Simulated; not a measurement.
This script for a ranking of conformers of C5H6O, SMILES C=CC(=O)C=C with the program's Python interface holds a mistake.

`c5h6o_conformers.py`
```python
"""Conformer energies of C5H6O."""

import dft
from rdkit import Chem
from rdkit.Chem import AllChem

BASIS = "def2-SVPX"
METHOD = "mp2"

rd = Chem.AddHs(Chem.MolFromSmiles("C=CC(=O)C=C"))
ids = list(AllChem.EmbedMultipleConfs(rd, numConfs=20, randomSeed=183, pruneRmsThresh=0.4))
field = [energy for _, energy in AllChem.MMFFOptimizeMoleculeConfs(rd)]
distinct = {round(e, 2): i for i, e in zip(ids, field)}
chosen = sorted(distinct.items())[:4]
found = []
for force_field, index in chosen:
    molecule = dft.Crystal.molecule()
    for atom, xyz in zip(rd.GetAtoms(), rd.GetConformer(index).GetPositions()):
        molecule = molecule.atom(atom.GetSymbol(), xyz.round(5).tolist())
    setup = (
        molecule.calculation()
        .basis(gaussian=BASIS)
        .correlation(METHOD)
    )
    found.append(setup.run(threads=1, pin="off").report["free_energy_ev"])
print("conformer   MMFF (kcal/mol)   this level (kcal/mol)")
for (force_field, index), e in zip(chosen, found):
    print(f"{index:9d} {force_field - chosen[0][0]:17.2f} {23.060548 * (e - min(found)):17.3f}")
```

```console
$ python c5h6o_conformers.py
Traceback (most recent call last):
  File "c5h6o_conformers.py", line 25, in <module>
    found.append(setup.run(threads=1, pin="off").report["free_energy_ev"])
                 ~~~~~~~~~^^^^^^^^^^^^^^^^^^^^^^
  ...
dft.GaussianBasisError: pseudopotentials/gaussian/def2-svpx.bse can't be read: No such file or directory (os error 2)
$ echo $?
1
```
(Library frames cut from the traceback.)

What is wrong, and how is it mended?

The fault: the library has no basis set of that name. Mended:

```diff
--- before
+++ after
@@ -6,3 +6,3 @@
 
-BASIS = "def2-SVPX"
+BASIS = "def2-SVP"
 METHOD = "mp2"
```

The mended script runs so:

Output of `python c5h6o_conformers.py`:
```text
conformer   MMFF (kcal/mol)   this level (kcal/mol)
        1              0.00             0.000
        0              2.30             0.815
        2              9.64             6.154
```

The conformers keep their force-field geometries. Hardware and time: 7.5 s on 1 thread of Arm Neoverse V1, with other jobs on the host, peak memory 0.36 GiB.
